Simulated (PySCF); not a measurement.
**One shape, several levels: triplet SiNH2Cl**

Aim: a comparison of 5 runs (UHF/STO-3G, UB3LYP/6-31G*, UB2PLYP/def2-TZVP, UB3LYP/def2-TZVP, UM06-2X/def2-TZVP) of triplet SiNH2Cl. Input form: a Python script.

The calculation is run with PySCF 2.14.0.

1 further run of the same task is left out (set aside as unsound or not needed).

## 1. Starting point

SiNH2Cl has 5 atoms, charge 0, and is taken as a triplet. As SMILES of the parent species, `N[Si]Cl`. Geometry: relaxed at PBE0-D4/def2-TZVP. This is one conformer, not always the lowest. That shape belongs to the parent species and isn't relaxed for this state.

Bond lengths: N1–Si2 1.701 Å, Si2–Cl3 2.104 Å, N1–H4 1.009 Å, N1–H5 1.010 Å. Angles: N1–Si2–Cl3 98.2°, Si2–N1–H4 121.0°, Si2–N1–H5 126.0°, H4–N1–H5 113.0°.

## 2. A single-point energy at UHF/STO-3G (run 1)

The input, input.py:

```python
from pyscf import gto, scf

mol = gto.Mole()
mol.atom = '''
N       -0.148200       0.583400      -0.233900
Si      -0.116200      -0.341800       1.192600
Cl       0.649000      -2.124500       0.377300
H       -0.473300       1.538600      -0.227400
H        0.138600       0.270600      -1.150000
'''
mol.spin = 2
mol.verbose = 3
mol.basis = 'sto-3g'
mol.max_memory = 1860
mol.build()

calc0 = scf.UHF(mol)
calc0.conv_tol = 1e-10
calc0.kernel()
if not calc0.converged:
    calc0 = calc0.newton().run(calc0.mo_coeff, calc0.mo_occ)

e_tot = calc0.e_tot
print('Final energy', e_tot)
```

On the command line:

```
OMP_NUM_THREADS=1 python input.py
```

Log:

```text
WARN: HOMO 0.0956554407919211 >= LUMO -0.23450137260681

converged SCF energy = -795.026553711825  <S^2> = 2.0012732  2S+1 = 3.0008487
Final energy -795.0265537118246
```

Wall time 0.7 s (1 thread of Arm Neoverse V1, shared host); peak memory 0.099 GiB.

## 3. The energy at UB3LYP/6-31G(d) (spherical functions) (run 2)

The input, input.xyz:

```xyz
5

N     -0.148200     0.583400    -0.233900
Si    -0.116200    -0.341800     1.192600
Cl     0.649000    -2.124500     0.377300
H     -0.473300     1.538600    -0.227400
H      0.138600     0.270600    -1.150000
```

The input, job.py:

```python
from pyscf import gto, dft

system = gto.M(
    atom='input.xyz',
    spin=2,
    max_memory=1860,
    verbose=3,
    basis='6-31g*',
)

mf = dft.UKS(system, xc='b3lyp')
mf.conv_tol = 1e-10
mf.grids.level = 5
mf.kernel()
if not mf.converged:
    mf = mf.newton().run(mf.mo_coeff, mf.mo_occ)

e_tot = mf.e_tot
print('E = %.10f Eh' % e_tot)
```

On the command line:

```
OMP_NUM_THREADS=1 python job.py
```

Log:

```text
WARN: HOMO -0.0856154995831702 >= LUMO -0.256006618655458

WARN: HOMO -0.118561830831961 >= LUMO -0.194425019008533

WARN: HOMO -0.134284490145563 >= LUMO -0.182474867223462

WARN: HOMO -0.137326167892029 >= LUMO -0.181428476529807

WARN: HOMO -0.138199655899235 >= LUMO -0.179373809152445

WARN: HOMO -0.137310460492753 >= LUMO -0.177668059490009

WARN: HOMO -0.137715159567223 >= LUMO -0.177733561349387

WARN: HOMO -0.137702302812967 >= LUMO -0.177651804301013

WARN: HOMO -0.13771574059923 >= LUMO -0.177639524175601

WARN: HOMO -0.13771897900055 >= LUMO -0.177641105447985

WARN: HOMO -0.13771923421473 >= LUMO -0.177641448591048

WARN: HOMO -0.137719111370848 >= LUMO -0.177641303740006

converged SCF energy = -805.571598492777  <S^2> = 2.002444  2S+1 = 3.0016289
E = -805.5715984928 Eh
```

It took 14 s on 1 thread of Arm Neoverse V1, shared host; peak memory 0.31 GiB.

Run 3 isn't shown in full; the table further down has it.

## 4. A single-point energy at UB3LYP/def2-TZVP (run 4)

The input, calc.py:

```python
from pyscf import gto, dft

mol = gto.M(
    atom='''
N     -0.148200     0.583400    -0.233900
Si    -0.116200    -0.341800     1.192600
Cl     0.649000    -2.124500     0.377300
H     -0.473300     1.538600    -0.227400
H      0.138600     0.270600    -1.150000
''',
    verbose=3,
    max_memory=1860,
    basis='def2-tzvp',
    spin=2,
    charge=0,
)

mf = dft.UKS(mol, xc='b3lyp')
mf.grids.level = 5
mf.conv_tol = 1e-10
mf.kernel()
if not mf.converged:
    mf = mf.newton().run(mf.mo_coeff, mf.mo_occ)

e_final = mf.e_tot
print('E = %.10f Eh' % e_final)
```

On the command line:

```
OMP_NUM_THREADS=1 python calc.py
```

Log:

```text
WARN: HOMO -0.0892078458622727 >= LUMO -0.256476895821631

WARN: HOMO -0.129951988034488 >= LUMO -0.196410040035237

WARN: HOMO -0.140665945227209 >= LUMO -0.18460850792491

WARN: HOMO -0.14483419426341 >= LUMO -0.182461350694147

WARN: HOMO -0.1452490445444 >= LUMO -0.179678157314928

WARN: HOMO -0.144684527293741 >= LUMO -0.177754228571494

WARN: HOMO -0.145225723731091 >= LUMO -0.177876010812607

WARN: HOMO -0.14521183078201 >= LUMO -0.177705916045149

WARN: HOMO -0.145228718318858 >= LUMO -0.177680920652413

WARN: HOMO -0.145232872765256 >= LUMO -0.177678148962549

WARN: HOMO -0.145235926347308 >= LUMO -0.177679614750105

WARN: HOMO -0.145234884411103 >= LUMO -0.177679683744305

WARN: HOMO -0.145235364880477 >= LUMO -0.177680102651358

converged SCF energy = -805.675266789844  <S^2> = 2.0030276  2S+1 = 3.0020177
E = -805.6752667898 Eh
```

Run time: 39 s. Hardware: 1 thread of Arm Neoverse V1, shared host; peak memory 0.64 GiB.

## 5. A single-point energy at UM06-2X/def2-TZVP (run 5)

The input, mol.xyz:

```xyz
5

N     -0.148200     0.583400    -0.233900
Si    -0.116200    -0.341800     1.192600
Cl     0.649000    -2.124500     0.377300
H     -0.473300     1.538600    -0.227400
H      0.138600     0.270600    -1.150000
```

The input, run.py:

```python
from pyscf import gto, dft

molecule = gto.Mole()
molecule.atom = 'mol.xyz'
molecule.spin = 2
molecule.verbose = 3
molecule.charge = 0
molecule.basis = 'def2-tzvp'
molecule.max_memory = 1860
molecule.build()

myscf = dft.UKS(molecule, xc='m06-2x')
myscf.conv_tol = 1e-10
myscf.grids.level = 5
myscf.kernel()
if not myscf.converged:
    myscf = myscf.newton().run(myscf.mo_coeff, myscf.mo_occ)

e_tot = myscf.e_tot
print('E(%s) = %.9f' % ('M06-2X', e_tot))
```

On the command line:

```
OMP_NUM_THREADS=1 python run.py
```

Log:

```text
WARN: HOMO -0.0674711809655655 >= LUMO -0.260801294535284

converged SCF energy = -805.585809224675  <S^2> = 2.004872  2S+1 = 3.0032463
E(M06-2X) = -805.585809225
```

Run time: 96 s. Hardware: 1 thread of Arm Neoverse V1, shared host; peak memory 0.69 GiB.

## 6. All runs side by side

```tsv
run	level	integration grid	frozen core orbitals	energy (Eh)	dipole moment (D)	HOMO energy (eV)	LUMO energy (eV)	wall time
1	UHF/STO-3G	–	–	-795.026554	4.11	-4.32	3.00	0.7 s
2	UB3LYP/6-31G* (spherical functions)	5	–	-805.571598	2.65	-3.75	–	14 s
3	UB2PLYP/def2-TZVP	5	11	-805.343832	2.46	-5.21	-3.09	43 s
4	UB3LYP/def2-TZVP	5	–	-805.675267	2.35	-3.95	–	39 s
5	UM06-2X/def2-TZVP	5	–	-805.585809	2.44	-5.12	-4.67	96 s
```

## 7. Outcome

| quantity | value |
| --- | --- |
| run 5: total energy | -805.58581 Eh |
| run 5: dipole moment | 2.44 D |
| run 5: HOMO energy (highest over α and β) | -5.12 eV |
| run 5: LUMO energy (lowest over α and β) | -4.67 eV |
| run 5: ⟨S²⟩ | 2.005 |

The dipole moment (its size) runs from 2.35 D (UB3LYP/def2-TZVP) to 4.11 D (UHF/STO-3G). The two ends differ in method and basis. Totals of different functionals can't be ranked against each other. In run 1 the basis is minimal, so the values are rough. All runs together took 3.2 min, the longest 96 s.
